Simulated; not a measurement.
Input:

Input:
```yaml
crystal:
  periodic: [false, false, false]
  atoms:
    - {symbol: C, position_ang: [0.04909858, 1.10763595, 0.28954788]}
    - {symbol: C, position_ang: [0.03506176, -1.10688107, 0.29443337]}
    - {symbol: C, position_ang: [0.83295606, -0.00625608, -0.44256257]}
    - {symbol: C, position_ang: [-0.69559174, 0.00362713, -0.35442763]}
    - {symbol: H, position_ang: [0.01183467, 1.17045808, 1.39196549]}
    - {symbol: H, position_ang: [0.06324781, 2.09009786, -0.18549049]}
    - {symbol: H, position_ang: [-0.00296470, -1.16436125, 1.39711638]}
    - {symbol: H, position_ang: [0.03674236, -2.09152973, -0.17626532]}
    - {symbol: H, position_ang: [-1.43800807, 0.00657945, -1.14927239]}
basis:
  gaussian:
    orbitals: def2-TZVPD
hamiltonian:
  xc: {name: r2SCAN0}
total_charge: -1
output: {forces: true}
```

Problem. Predict the final energy.

Solution. -155.24377 Eh (r2SCAN0/def2-TZVPD). The basis has 193 functions.
